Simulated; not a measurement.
Input file:

```yaml
crystal:
  periodic: [false, false, false]
  atoms:
    - {symbol: Si, position_ang: [0.000000, 0.000000, 0.000000]}
    - {symbol: Ga, position_ang: [0.000000, 0.000000, 2.418100]}
basis:
  gaussian: {orbitals: def2-SVPD}
total_charge: 1
magnetization: {spin_polarized: true, initial_magnetization: 3}
correlation: {method: ccsdt_q, electrons: outside_noble_gas}
scf: {lower_state_search: light}
output: {forces: true}
```

```sh
$ dft run in.yaml --threads 1 --pin off --events-out ev --progress --plain --max-ram 2393MiB
```

(1) One thing in this input was set wrong on purpose, beside settings that are merely unusual. What is the gravest fault, and what does the program do?

Answers

(1) Multiplicity of wrong parity. How the run ends: refused.
```
Error: a molecule whose nuclei and cores have a total charge of 45 cannot have a net charge of 1 together with 3 unpaired electrons
```

Cost: the CCSDT(Q)/def2-SVPD run behind this (2 atoms in its input) lasted 0.03 s of wall time on one thread of Arm Neoverse V1. The host was shared with other jobs. The program was a development build.
